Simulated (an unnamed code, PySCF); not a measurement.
Molecule: N-bis(ethenyl)boranyl-N-methylmethanamine, C6H12BN (charge 0, singlet). 
Coordinates optimised at B3LYP-D3(BJ)/def2-TZVP (unnamed code):
```
B
N 1 1.4070
C 2 1.4541 1 124.29
H 3 1.0846 2 111.27 1 4.01
H 3 1.0952 4 108.01 2 -121.07
H 3 1.0955 4 108.83 5 -116.42
C 2 1.4548 1 124.53 3 -179.95
H 7 1.0845 2 110.59 1 6.20
H 7 1.0953 8 108.90 2 -120.99
H 7 1.0956 8 108.78 9 -116.81
C 1 1.5669 2 121.11 3 6.03
C 11 1.3352 1 123.31 2 -163.53
H 12 1.0846 11 121.49 1 0.72
H 12 1.0848 13 116.09 11 -179.35
H 11 1.0878 12 116.05 13 -179.78
C 1 1.5718 2 121.52 3 -174.36
C 16 1.3327 1 126.02 2 57.28
H 17 1.0849 16 122.46 1 174.74
H 17 1.0855 18 115.78 16 178.97
H 16 1.0894 17 116.57 18 0.92
```
Charge 0, spin multiplicity 1.


Wanted: enthalpy of formation at 298 K (from the atomisation energy, B3LYP-D3(BJ)/def2-TZVP harmonic zero-point and thermal terms from PySCF, and the atoms' enthalpies of formation in the G2/97 table, which holds older values for B and Si; no spin-orbit terms, and no core term in the frozen-core levels), in kcal/mol. Cores are frozen in the correlated levels unless marked. UHF or UKS for open shells. Spin-orbit coupling is left out. No relativistic terms. The coupled-cluster limit lacks core correlation, which all-electron functionals hold. Basis-set limits of correlation are two-point, X^-3; Hartree-Fock from the larger set. The bracket is a focal-point correction in the basis named.

```json
[
 {"level": "HF/6-31G*", "program": "unnamed code", "enthalpy of formation at 298 K (kcal/mol)": "515.5", "minus last row": "503.1"},
 {"level": "revPBE-D3(BJ)/def2-TZVPD", "program": "unnamed code + dftd3", "enthalpy of formation at 298 K (kcal/mol)": "12.1", "minus last row": "-0.3"},
 {"level": "B3LYP-D4/def2-TZVPD", "program": "unnamed code + dftd4", "enthalpy of formation at 298 K (kcal/mol)": "2.1", "minus last row": "-10.3"},
 {"level": "PBE0/6-31G*", "program": "unnamed code", "enthalpy of formation at 298 K (kcal/mol)": "-3.0", "minus last row": "-15.4"},
 {"level": "PBE0-D4/def2-TZVP", "program": "unnamed code + dftd4", "enthalpy of formation at 298 K (kcal/mol)": "-8.1", "minus last row": "-20.5"},
 {"level": "BHLYP-D4/def2-TZVPD", "program": "unnamed code + dftd4", "enthalpy of formation at 298 K (kcal/mol)": "54.8", "minus last row": "42.4"},
 {"level": "r2SCAN0-D4/def2-TZVPD", "program": "unnamed code + dftd4", "enthalpy of formation at 298 K (kcal/mol)": "28.6", "minus last row": "16.2"},
 {"level": "LC-wPBE-D4/def2-TZVPD", "program": "unnamed code + dftd4", "enthalpy of formation at 298 K (kcal/mol)": "1.0", "minus last row": "-11.4"},
 {"level": "RI-MP2/cc-pVQZ", "program": "unnamed code", "enthalpy of formation at 298 K (kcal/mol)": "2.8", "minus last row": "-9.6"},
 {"level": "SCS-MP2/6-31G", "program": "unnamed code", "enthalpy of formation at 298 K (kcal/mol)": "260.0", "minus last row": "247.6"},
 {"level": "SCS-MP2/aug-cc-pVDZ", "program": "unnamed code", "enthalpy of formation at 298 K (kcal/mol)": "122.1", "minus last row": "109.7"},
 {"level": "CCSD/6-31G*", "program": "unnamed code", "enthalpy of formation at 298 K (kcal/mol)": "191.0", "minus last row": "178.6"},
 {"level": "CCSD(T)/STO-3G", "program": "unnamed code", "enthalpy of formation at 298 K (kcal/mol)": "-49.7", "minus last row": "-62.1"},
 {"level": "RI-MP2/CBS(cc-pVTZ,cc-pVQZ)+[CCSD(T)-MP2]/cc-pVDZ", "program": "unnamed code", "enthalpy of formation at 298 K (kcal/mol)": "11.3", "minus last row": "-1.1"},
 {"level": "RI-MP2/CBS(aug-cc-pVTZ,aug-cc-pVQZ)+[CCSD(T)-MP2]/aug-cc-pVTZ", "program": "unnamed code", "enthalpy of formation at 298 K (kcal/mol)": "12.4", "minus last row": "0.0"}
]
```
